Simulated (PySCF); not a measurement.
## How good is the calculation?

Geometry:
```tsv
atom	x (Å)	y (Å)	z (Å)
C1	-0.928	-1.043	0.021
C2	-0.168	0.226	-0.344
C3	1.336	-0.011	-0.406
N4	-0.430	1.238	0.712
O5	-0.963	2.266	0.372
O6	-0.093	0.964	1.838
H7	-0.608	-1.397	0.999
H8	-1.999	-0.860	0.046
H9	-0.726	-1.817	-0.715
H10	-0.541	0.654	-1.279
H11	1.558	-0.774	-1.146
H12	1.696	-0.346	0.564
H13	1.861	0.901	-0.681
```

The experiment to reproduce: δ ¹³C C2 78.8; C1/C3 20.8; δ ¹H H10 4.44; H7/H8/H9/H11/H12/H13 1.53 ppm (measured; solution, not stated per compound (mostly CDCl3 or CCl4); Pretsch, Buehlmann, Badertscher, Structure Determination of Organic Compounds, 4th ed. (2009)).

[PySCF 2.14: geometry from GFN2-xTB; σ from GIAO-PBE0/pcSseg-1; no relativistic terms; single conformer; no solvent model; fast rotation and ring inversion assumed for equivalent nuclei]

(1) How close does the calculation come?

(2) How far are the unscaled ¹³C shifts from the references?

(3) How far are the unscaled ¹H shifts from the references?

Results:

(1) 
Reference values: measured (solution, not stated per compound (mostly CDCl3 or CCl4); Pretsch, Buehlmann, Badertscher, Structure Determination of Organic Compounds, 4th ed. (2009)).
```json
{"atoms": "C2", "quantity": "δ ¹³C", "reference": "78.8", "computed": "77.9", "computed, scaled": "73.8"}
{"atoms": "C1/C3", "quantity": "δ ¹³C", "reference": "20.8", "computed": "24.3", "computed, scaled": "21.5"}
{"atoms": "H10", "quantity": "δ ¹H", "reference": "4.44", "computed": "4.47", "computed, scaled": "4.30"}
{"atoms": "H7/H8/H9/H11/H12/H13", "quantity": "δ ¹H", "reference": "1.53", "computed": "1.56", "computed, scaled": "1.56"}
```

Computed shifts are σ(ref) − σ with the named reference compound (TMS for H and C) calculated as an isolated molecule at the same level. The measured values may be among those fitted. Scaled to experiment by linear calibration (H and C: mostly CDCl3 data, vs TMS): ¹³C (scatter 2.1 ppm rms, 2.3 ppm with the 13 outliers that the fit left out); ¹H (scatter 0.17 ppm rms, 0.18 ppm with the 4 outliers that the fit left out). A few per cent of atoms miss by over 2 rms, more outside the fitted compound classes.

(2) Mean signed difference +1.30 ppm, mean absolute 2.20 ppm over 2 comparisons; the largest is +3.5 ppm at C1/C3 (methyl carbon).

(3) Mean signed difference +0.03 ppm, mean absolute 0.03 ppm over 2 comparisons; the largest is +0.03 ppm at H7/H8/H9/H11/H12/H13 (hydrogen on a methyl carbon).

Timing: the PBE0/pcSseg-1 NMR shielding run behind this (13 atoms in its input) took 14 s of wall time on one thread (processor not recorded).
